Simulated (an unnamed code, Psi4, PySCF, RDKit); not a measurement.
Complex: H2O (SMILES O) (first 3 atoms) with C2H4 (SMILES C=C); geometry from B3LYP-D3(BJ)/def2-TZVP, rigid monomers moved along the line of their centres of mass till H3···C5 is 3.44 Å.
(charge 0, multiplicity 1):
```xyz
9

O      0.13675     0.07344    -0.50662
H     -0.67680     0.52213    -0.75764
H      0.11648     0.04018     0.45891
C     -0.34212    -0.61358     3.80344
C      0.28621     0.55381     3.85364
H     -1.42161    -0.68242     3.86526
H      0.19766    -1.54739     3.70239
H      1.36583     0.62302     3.79582
H     -0.25391     1.48713     3.95843
```

| level | interaction energy (meV) | minus MP2/CBS(aug-cc-pVDZ, aug-cc-pVTZ) + ΔCCSD(T)/aug-cc-pVDZ | cost |
|---|---|---|---|
| UFF | -16.5 | 35.9 | - |
| HF/6-31G* (no counterpoise) | -66.2 | -13.8 | - |
| HF/aug-cc-pVDZ | -43.0 | 9.4 | - |
| HF/aug-cc-pVTZ | -41.9 | 10.5 | - |
| PBE-D4/def2-TZVPPD | -59.3 | -6.9 | ×1 |
| BP86/6-31G* (no counterpoise) | -52.0 | 0.4 | - |
| r2SCAN/def2-TZVPPD | -49.4 | 3.0 | ×1 |
| r2SCAN-D3(BJ)/def2-TZVPPD | -56.8 | -4.4 | ×1 |
| B3LYP/6-31G* (no counterpoise) | -63.7 | -11.3 | - |
| B3LYP-D3(BJ)/def2-TZVPPD | -55.4 | -3.0 | ×1 |
| PBE0-D4/def2-TZVPPD | -58.3 | -5.9 | ×1 |
| M06-2X/6-31G* (no counterpoise) | -68.7 | -16.3 | - |
| wB97X-V/def2-TZVPPD | -54.9 | -2.5 | ×2 |
| wB97M-V/def2-TZVPPD | -53.7 | -1.3 | ×3 |
| MP2/6-31G* | -47.2 | 5.2 | - |
| MP2/aug-cc-pVTZ | -53.5 | -1.1 | ×0.9 |
| MP2/CBS(aug-cc-pVDZ, aug-cc-pVTZ) | -54.5 | -2.1 | - |
| SCS-MP2/aug-cc-pVTZ | -48.5 | 3.9 | - |
| MP2/CBS(aug-cc-pVDZ, aug-cc-pVTZ) + ΔCCSD(T)/aug-cc-pVDZ | -52.4 | 0.0 | ×6 |
| SAPT0/jun-cc-pV(D+d)Z | -54.9 | -2.5 | - |

 The comparison column counts from a level with limits of its own.

The rows run from -68.7 (M06-2X/6-31G* (no counterpoise)) to -16.5 meV (UFF). The dispersion term adds -7.4 in r2SCAN-D3(BJ). The 3 functionals in def2-TZVPPD without D3 or D4 span 5.5, from wB97X-V to r2SCAN.

Interaction energies are E(AB) − E(A) − E(B) at the monomers' geometry in the complex; basis-set methods are counterpoise corrected. Rows marked so take none. RDKit's UFF carries no charges.

Cores are frozen in the correlated methods. CBS(a, b) extrapolates the correlation energy as X⁻³ and adds the Hartree–Fock energy of set b. Rows in 6-31G* carry no dispersion term and start afresh at each structure (6-31G* with six Cartesian d functions). MP2/6-31G* freezes PySCF's default core.

Codes used: unnamed code (Gaussian basis) for Hartree–Fock, density functionals and correlated methods; Psi4 for SAPT; PySCF for 6-31G* rows, the dispersion terms; RDKit for the force fields. Each number belongs to the level named beside it.

Costs are rough ratios of core time to PBE/def2-TZVPPD (about 4 s over the structures, on one shared machine); a dash marks a level with no comparable run of its own.

The unnamed code is a quantum-chemistry and plane-wave program.
